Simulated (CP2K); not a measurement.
**C2H7N (ethanamine) at PBE/cc-pVDZ**

What is the vertical singlet–triplet gap of C2H7N (ethanamine) at PBE/cc-pVDZ? 

Program for the calculation: CP2K 2026.2.

### Step 1. The molecule

The species is C2H7N (10 atoms), meant as a singlet with charge 0. As SMILES, `CCN`. Geometry: relaxed at PBE0-D4/def2-TZVP. This is one conformer, not always the lowest.

Bond lengths: C1–C2 1.521 Å, C2–N3 1.454 Å, C1–H4 1.094 Å, C1–H5 1.094 Å, C1–H6 1.094 Å, C2–H7 1.095 Å, C2–H8 1.095 Å, N3–H9 1.013 Å, N3–H10 1.013 Å. Some angles: C1–C2–N3 115.8°, C1–C2–H7 109.6°, C1–C2–H8 109.6°, N3–C2–H7 107.7°, N3–C2–H8 107.7°, C2–C1–H4 111.5°, C2–C1–H5 110.9°, C2–C1–H6 110.9°, C2–N3–H9 110.3°, C2–N3–H10 110.3°.

### Step 2. A single-point energy at PBE/cc-pVDZ

File run.inp:

```
&GLOBAL
  PROJECT run
  RUN_TYPE ENERGY
  PRINT_LEVEL MEDIUM
&END GLOBAL
&FORCE_EVAL
  METHOD Quickstep
  &DFT
    BASIS_SET_FILE_NAME ./cc_pvdz.basis
    POTENTIAL_FILE_NAME POTENTIAL
    &QS
      METHOD GAPW
      EPS_DEFAULT 1.0E-10
    &END QS
    &MGRID
      CUTOFF 280
      REL_CUTOFF 50
      NGRIDS 4
    &END MGRID
    &POISSON
      PERIODIC NONE
      POISSON_SOLVER MULTIPOLE
    &END POISSON
    &SCF
      SCF_GUESS ATOMIC
      EPS_SCF 1.0E-06
      MAX_SCF 30
      &OT
        MINIMIZER DIIS
        PRECONDITIONER FULL_SINGLE_INVERSE
      &END OT
      &OUTER_SCF
        EPS_SCF 1.0E-06
        MAX_SCF 10
      &END OUTER_SCF
    &END SCF
    &XC
      &XC_FUNCTIONAL
        &GGA_X_PBE
        &END GGA_X_PBE
        &GGA_C_PBE
        &END GGA_C_PBE
      &END XC_FUNCTIONAL
    &END XC
    &PRINT
      &MOMENTS
        PERIODIC F
        REFERENCE COM
        MAX_MOMENT 1
      &END MOMENTS
      &MO_CUBES
        NLUMO 5
        NHOMO -1
        WRITE_CUBE F
      &END MO_CUBES
      &LOWDIN ON
      &END LOWDIN
      &HIRSHFELD OFF
      &END HIRSHFELD
    &END PRINT
  &END DFT
  &SUBSYS
    &CELL
      ABC 10.4 9.6 9.8
      PERIODIC NONE
    &END CELL
    &COORD
      C      4.309350     5.375100     4.129600
      C      5.174450     4.229400     4.632700
      N      6.292150     4.607200     5.482100
      H      3.491950     5.013000     3.499100
      H      4.900550     6.080700     3.538300
      H      3.868350     5.927600     4.964600
      H      5.576250     3.670600     3.781400
      H      4.556050     3.519300     5.191100
      H      5.959550     5.103100     6.300900
      H      6.908050     5.243900     4.990200
    &END COORD
    &KIND C
      BASIS_SET cc-pVDZ
      POTENTIAL ALL
      LEBEDEV_GRID 194
      RADIAL_GRID 100
    &END KIND
    &KIND N
      BASIS_SET cc-pVDZ
      POTENTIAL ALL
      LEBEDEV_GRID 194
      RADIAL_GRID 100
    &END KIND
    &KIND H
      BASIS_SET cc-pVDZ
      POTENTIAL ALL
      LEBEDEV_GRID 194
      RADIAL_GRID 100
    &END KIND
  &END SUBSYS
&END FORCE_EVAL
```

Command:

```console
OMP_NUM_THREADS=1 cp2k.psmp -i run.inp -o run.out
```

The log of the run:

```text
CP2K| version string:                                       CP2K version 2026.2
[...]
 GLOBAL| Method name                                                        CP2K
[...]
 GLOBAL| Run type                                                         ENERGY
[...]
 DFT| Spin restricted Kohn-Sham (RKS) calculation                            RKS
 DFT| Multiplicity                                                             1
[...]
 DFT| Charge                                                                   0
[...]
 FUNCTIONAL| GGA_X_PBE:
[...]
 FUNCTIONAL| GGA_C_PBE:
[...]
 QS| Method:                                                                GAPW
[...]
 QS| Density cutoff [a.u.]:                                                140.0
[...]
 QS| Relative density cutoff [a.u.]:                                        25.0
[...]
                             - Atoms:                                         10
[...]
                             - Spherical basis functions:                     77
[...]
 Number of electrons:                                                         26
[...]
     1 OT DIIS     0.80E-01    0.9     0.51562101      -124.2228693158 -1.24E+02
[...]
    22 OT DIIS     0.80E-01    1.4     0.00000074      -134.9838530066 -1.02E-11
  *** SCF run converged in    22 steps ***
[...]
  Overlap energy of the core charge distribution:               0.00000439123380
  Self energy of the core charge distribution:               -115.89838769337275
  Core Hamiltonian energy:                                    -18.34509009191080
  Hartree energy:                                              43.91933259796762
  Exchange-correlation energy:                                 -8.85660611386523
[...]
                     Mulliken Population Analysis
 #  Atom  Element  Kind  Atomic population                           Net charge
       1     C        1          6.056281                             -0.056281
       2     C        1          6.019062                             -0.019062
       3     N        2          7.165479                             -0.165479
       4     H        3          0.982737                              0.017263
       5     H        3          0.979993                              0.020007
       6     H        3          0.980060                              0.019940
       7     H        3          0.974527                              0.025473
       8     H        3          0.974484                              0.025516
       9     H        3          0.933703                              0.066297
      10     H        3          0.933674                              0.066326
 # Total charge                             26.000000                  0.000000
[...]
  Dipole moment [Debye]
    X= -0.4036496E+00 Y=  0.9997788E+00 Z= -0.1846563E+00  Total=      1.0938869
[...]
 HOMO - LUMO gap [eV] :    5.965968
 ENERGY| Total FORCE_EVAL ( QS ) energy [hartree]           -134.983853006581455
[...]
```

Run time: 89 s. Hardware: 1 thread of Arm Neoverse V1, shared host; peak memory 0.54 GiB.

### Step 3. The triplet at the same level

File molecule.xyz:

```xyz
10

C     -0.786000     0.493000    -0.521100
C      0.079100    -0.652700    -0.018000
N      1.196800    -0.274900     0.831400
H     -1.603400     0.130900    -1.151600
H     -0.194800     1.198600    -1.112400
H     -1.227000     1.045500     0.313900
H      0.480900    -1.211500    -0.869300
H     -0.539300    -1.362800     0.540400
H      0.864200     0.221000     1.650200
H      1.812700     0.361800     0.339500
```

File run.inp:

```
&GLOBAL
 PROJECT_NAME run
 RUN_TYPE ENERGY
 PRINT_LEVEL MEDIUM
&END GLOBAL
&FORCE_EVAL
 METHOD QS
 &DFT
  BASIS_SET_FILE_NAME ./cc_pvdz.basis
  POTENTIAL_FILE_NAME POTENTIAL
  MULTIPLICITY 3
  UKS T
  # Quickstep
  &QS
   METHOD GAPW
   EPS_DEFAULT 1.0E-10
  &END QS
  # real-space grids
  &MGRID
   CUTOFF 280
   REL_CUTOFF 50
   NGRIDS 4
  &END MGRID
  # cluster boundary conditions
  &POISSON
   PERIODIC NONE
   POISSON_SOLVER MULTIPOLE
  &END POISSON
  # SCF settings
  &SCF
   SCF_GUESS ATOMIC
   EPS_SCF 1.0E-06
   MAX_SCF 30
   &OT
    MINIMIZER DIIS
    PRECONDITIONER FULL_ALL
   &END OT
   &OUTER_SCF
    EPS_SCF 1.0E-06
    MAX_SCF 8
   &END OUTER_SCF
  &END SCF
  # functional
  &XC
   &XC_FUNCTIONAL
    &GGA_X_PBE
    &END GGA_X_PBE
    &GGA_C_PBE
    &END GGA_C_PBE
   &END XC_FUNCTIONAL
  &END XC
  &PRINT
   &MOMENTS
    PERIODIC F
    REFERENCE COM
    MAX_MOMENT 1
   &END MOMENTS
   &MO_CUBES
    NLUMO 5
    NHOMO -1
    WRITE_CUBE F
   &END MO_CUBES
   &LOWDIN ON
   &END LOWDIN
   &HIRSHFELD OFF
   &END HIRSHFELD
  &END PRINT
 &END DFT
 &SUBSYS
  # vacuum box
  &CELL
   ABC 10.4 9.6 9.8
   PERIODIC NONE
  &END CELL
  &TOPOLOGY
   COORD_FILE_NAME molecule.xyz
   COORD_FILE_FORMAT XYZ
   &CENTER_COORDINATES
   &END CENTER_COORDINATES
  &END TOPOLOGY
  &KIND C
   BASIS_SET cc-pVDZ
   POTENTIAL ALL
   LEBEDEV_GRID 194
   RADIAL_GRID 100
  &END KIND
  &KIND N
   BASIS_SET cc-pVDZ
   POTENTIAL ALL
   LEBEDEV_GRID 194
   RADIAL_GRID 100
  &END KIND
  &KIND H
   BASIS_SET cc-pVDZ
   POTENTIAL ALL
   LEBEDEV_GRID 194
   RADIAL_GRID 100
  &END KIND
 &END SUBSYS
&END FORCE_EVAL
```

Command:

```console
OMP_NUM_THREADS=1 cp2k.psmp -i run.inp > run.out 2>&1
```

The log of the run, cut to the lines that bear on the results:

```text
CP2K| version string:                                       CP2K version 2026.2
[...]
 GLOBAL| Method name                                                        CP2K
[...]
 GLOBAL| Run type                                                         ENERGY
[...]
 DFT| Spin unrestricted (spin-polarized) Kohn-Sham calculation               UKS
 DFT| Multiplicity                                                             3
[...]
 DFT| Charge                                                                   0
[...]
 FUNCTIONAL| GGA_X_PBE:
[...]
 FUNCTIONAL| GGA_C_PBE:
[...]
 QS| Method:                                                                GAPW
[...]
 QS| Density cutoff [a.u.]:                                                140.0
[...]
 QS| Relative density cutoff [a.u.]:                                        25.0
[...]
                             - Atoms:                                         10
[...]
                             - Spherical basis functions:                     77
[...]
 Number of electrons:                                                         14
[...]
     1 OT DIIS     0.15E+00    3.0     0.24418552      -123.5578405537 -1.24E+02
[...]
    11 OT DIIS     0.15E+00    1.8     0.00000099      -134.7523369195 -2.08E-09
  *** SCF run converged in    11 steps ***
[...]
  Overlap energy of the core charge distribution:               0.00000439123380
  Self energy of the core charge distribution:               -115.89838769337275
  Core Hamiltonian energy:                                    -18.39701409836864
  Hartree energy:                                              44.07703616269433
  Exchange-correlation energy:                                 -8.73677227656499
[...]
                     Mulliken Population Analysis
 #  Atom  Element  Kind  Atomic population (alpha,beta) Net charge  Spin moment
       1     C        1         3.047648     2.956913    -0.004562     0.090735
       2     C        1         2.986037     2.987127     0.026837    -0.001090
       3     N        2         3.719213     2.940461     0.340326     0.778752
       4     H        3         0.513750     0.451853     0.034397     0.061897
       5     H        3         0.524808     0.468365     0.006826     0.056443
[...]
  Dipole moment [Debye]
    X= -0.1053293E+01 Y= -0.1173084E+01 Z= -0.8943256E+00  Total=      1.8125595
[...]
 HOMO - LUMO gap [eV] :    2.113897
 ENERGY| Total FORCE_EVAL ( QS ) energy [hartree]           -134.752336919545570
[...]
```

Wall time 91 s (1 thread of Arm Neoverse V1, shared host); peak memory 0.66 GiB.

### Step 4. Results

Level: PBE/cc-pVDZ.

| quantity | value |
| --- | --- |
| singlet: total energy | -134.98385 Eh |
| singlet: dipole moment | 1.09 D |
| singlet: HOMO energy | -4.92 eV |
| singlet: LUMO energy | 1.04 eV |
| singlet: HOMO–LUMO gap | 5.97 eV |
| triplet: total energy | -134.75234 Eh |
| triplet: dipole moment | 1.81 D |
| triplet: HOMO energy (highest over α and β) | -0.17 eV |
| triplet: ⟨S²⟩ | 2.002 |
| vertical energy of the triplet above the singlet | 6.300 eV |

**Reading.** At this shape the triplet lies 6.30 eV (608 kJ/mol) above the singlet.
